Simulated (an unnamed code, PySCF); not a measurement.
Wanted: the gas-phase enthalpy of formation of Cn1cccc1F [2-fluoro-1-methylpyrrole] at 298 K. Reaction (SMILES): Cn1cccc1F [2-fluoro-1-methylpyrrole] + 5 C (CH4) + 2 N (NH3) -> 2 C=C (C2H4) [ethene] + CC (C2H6) [ethane] + CF (CH3F) [fluoromethane] + 3 CN (CH5N) [methanamine]; bond separation energy.

Each molecule is optimised on its own at B3LYP-D3(BJ)/def2-TZVP (unnamed code). Correlated levels leave the core frozen unless marked. UHF or UKS for open shells. Spin-orbit coupling is left out. Non-relativistic. Basis-set limits of correlation are two-point, X^-3; Hartree-Fock from the larger set. The bracket is a focal-point correction in the basis named. Thermal terms are rigid-rotor harmonic-oscillator values from B3LYP-D3(BJ) frequencies (unnamed code or PySCF) at 298.15 K and 1 atm. 1 Eh = 627.5095 kcal/mol. PBE is always shown; the other two functionals were drawn at random. The atomisation route leaves out scalar relativity and anharmonic zero-point terms, the atoms' spin-orbit terms, and in the frozen-core level the core correlation. Atomic data: G2/97 table in ASE.

Tabulated enthalpies of formation of the partners: C (CH4) -17.8 kcal/mol, ATcT 1.112; C=C (C2H4) 12.6 kcal/mol, ATcT 1.112; CC (C2H6) -20.0 kcal/mol, ATcT 1.112; CF (CH3F) -56.5 kcal/mol, ATcT 1.112; CN (CH5N) -5.0 kcal/mol, ATcT 1.112; N (NH3) -10.9 kcal/mol, ATcT 1.112.

| level | computed ΔH of the reaction (kcal/mol) | ΔHf by atomisation and measured atoms (kcal/mol) |
|---|---|---|
| PBE/def2-TZVPD (unnamed code) | 65.8 | -67.8 |
| wB97M-V/def2-TZVPD (unnamed code) | 62.5 | -23.4 |
| wB97X-V/def2-TZVPD (unnamed code) | 61.5 | -21.9 |
| RI-MP2/CBS(cc-pVTZ,cc-pVQZ)+[CCSD(T)-MP2]/cc-pVTZ (unnamed code) | 61.2 | -14.6 |

Task: Derive ΔHf from the reaction at each level, and compare how far the levels part by the two routes.

Result: 
The partners sum to 44.5 kcal/mol (products minus other reactants), so ΔHf = (44.5 - ΔH):
- PBE/def2-TZVPD: -21.3
- wB97M-V/def2-TZVPD: -18.0
- wB97X-V/def2-TZVPD: -17.0
- RI-MP2/CBS(cc-pVTZ,cc-pVQZ)+[CCSD(T)-MP2]/cc-pVTZ: -16.7
All levels span 4.6 kcal/mol by the reaction and 53.2 by atomisation; without PBE they span 1.3 and 8.8. The target has no sound value in the tables used.
